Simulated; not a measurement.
Elastic constant C12 (GPa) of 32 elemental metals, computed with PBE (PAW) and with r²SCAN (plane waves, PAW). The set holds measured phases with no doubt noted on the run or the magnetic state but for the caveats below. 5 more of the class have both values but aren't in it, for one of these reasons: built or high-temperature cells, doubts on the run or the magnetic state, unlike cells, values of zero, layered or molecular crystals. Solids without a value at one level (not run, failed, or a magnetic order lost), or held back for tests, aren't counted.

Every twentieth of the way through the set, in order of the shift (worked out from unrounded values):

| solid | PBE | r²SCAN | shift (%) |
|---|---|---|---|
| hcp Be | 21.2 | 18.6 | -12.2 |
| bcc Cs | 1.85 | 1.67 | -10.0 |
| bcc Rb | 2.63 | 2.44 | -7.2 |
| bcc K | 3.42 | 3.21 | -6.3 |
| bcc Na | 7.22 | 7.10 | -1.7 |
| fcc Sr | 9.82 | 10.2 | +3.5 |
| fcc Ca | 14.9 | 15.5 | +4.3 |
| hcp Cd | 38.4 | 41.3 | +7.6 |
| hcp Ti | 82.7 | 89.1 | +7.7 |
| hcp Os | 220 | 237 | +8.0 |
| hcp Ru | 181 | 198 | +9.3 |
| hcp Re | 266 | 292 | +9.9 |
| hcp Tc | 219 | 242 | +10.4 |
| fcc Pt | 219 | 242 | +10.7 |
| fcc Pd | 152 | 170 | +12.2 |
| fcc Al | 64.6 | 73.3 | +13.4 |
| fcc Ag | 81.0 | 92.7 | +14.4 |
| fcc Pb | 35.7 | 40.9 | +14.8 |
| hcp Y | 25.0 | 29.1 | +16.5 |
| fcc Cu | 123 | 143 | +16.6 |
| hcp Tl | 24.4 | 30.0 | +23 |

The shift from PBE to r²SCAN has a median of +9.0 %, and eight in ten lie between -7.1 % and +16.4 %; r²SCAN is the larger in 25 of 32. Each level is at its own cell, so the shift holds the change of volume too.

The program's runs of these crystals have no spin polarisation. A magnetic state wasn't tried for fcc Pd, hcp Sc, fcc Pt, hcp Ti, hcp Y, fcc Rh with meta-GGA or hybrid levels, which favour moments.

Spin–orbit coupling is left out, also for the solids with elements from indium on (body-centred tetragonal In, fcc Pt, hcp Os, bcc Ba, double-hcp La, hcp Tl, fcc Ir, hcp Re, bcc Cs, fcc Pb and 1 more); its size isn't shown.

Each level is taken at its own relaxed cell. The program's density-functional and Hartree–Fock values are scalar-relativistic unless marked +SOC, with PAW data made under PBE.
